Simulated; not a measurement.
Molecule: (E)-3-methylhex-3-ene, C7H14, net charge 0, singlet state. 
Geometry from a B3LYP-D3(BJ)/def2-TZVP optimisation:
```
C
C 1 1.3348
H 2 1.0884 1 117.08
C 2 1.4987 3 114.35 1 178.83
H 4 1.0905 2 111.20 3 173.10
H 4 1.0958 5 106.08 2 118.12
C 1 1.5040 2 124.30 3 179.08
H 7 1.0875 1 112.88 2 -9.77
H 7 1.0935 8 107.65 5 -104.27
H 7 1.0941 8 107.96 9 -114.72
C 1 1.5092 2 120.39 3 -1.14
H 11 1.0920 1 109.15 2 7.12
H 11 1.0965 12 106.67 1 -117.69
C 11 1.5331 12 109.24 13 -117.29
H 14 1.0911 11 111.75 12 175.78
H 14 1.0915 15 107.54 11 121.74
H 14 1.0919 15 107.88 16 116.38
C 4 1.5332 5 109.56 6 117.17
H 18 1.0916 4 110.72 5 61.35
H 18 1.0919 19 108.26 4 122.19
H 18 1.0923 19 107.60 20 116.37
```


Quantity: enthalpy of formation at 298 K (from the atomisation energy, B3LYP-D3(BJ)/def2-TZVP harmonic zero-point and thermal terms from the program, and the atoms' enthalpies of formation in the G2/97 table; no spin-orbit terms, and no core term in the frozen-core levels), in kJ/mol. Cores are frozen in the correlated levels unless marked. Open shells are spin-unrestricted. Spin-orbit coupling is left out. Non-relativistic. The coupled-cluster limit lacks core correlation, which all-electron functionals hold. Basis-set limits of correlation are two-point, X^-3; Hartree-Fock from the larger set. [CCSD(T)-MP2]/basis is that difference in the basis named.

```tsv
level	program	enthalpy of formation at 298 K (kJ/mol)	minus last row
HF/cc-pVTZ	unnamed code	1983.5	2049.2
r2SCAN-D4/def2-TZVPD	unnamed code + dftd4	-79.6	-13.9
B3LYP/def2-TZVPD	unnamed code	-7.0	58.7
PBE0-D3(BJ)/def2-TZVP	unnamed code + dftd3	-135.0	-69.3
PBE0-D4/def2-TZVP	unnamed code + dftd4	-132.0	-66.3
BHLYP-D4/def2-TZVPD	unnamed code + dftd4	110.9	176.6
r2SCAN0-D4/def2-TZVPD	unnamed code + dftd4	-9.8	55.9
CAM-B3LYP/def2-TZVPD	unnamed code	-66.4	-0.7
wB97X-V/def2-TZVPD	unnamed code	-65.6	0.1
B2GP-PLYP-D3(BJ)/def2-TZVPD	unnamed code + dftd3	24.7	90.4
B2PLYP/def2-TZVPD	unnamed code	37.3	103.0
MP2/aug-cc-pVDZ	unnamed code	342.9	408.6
CCSD(T)/6-31G	unnamed code	952.3	1018.0
CCSD(T) with core electrons/cc-pwCVTZ	unnamed code	72.5	138.2
RI-MP2/CBS(aug-cc-pVTZ,aug-cc-pVQZ)+[CCSD(T)-MP2]/aug-cc-pVTZ	unnamed code	-65.7	0.0
```
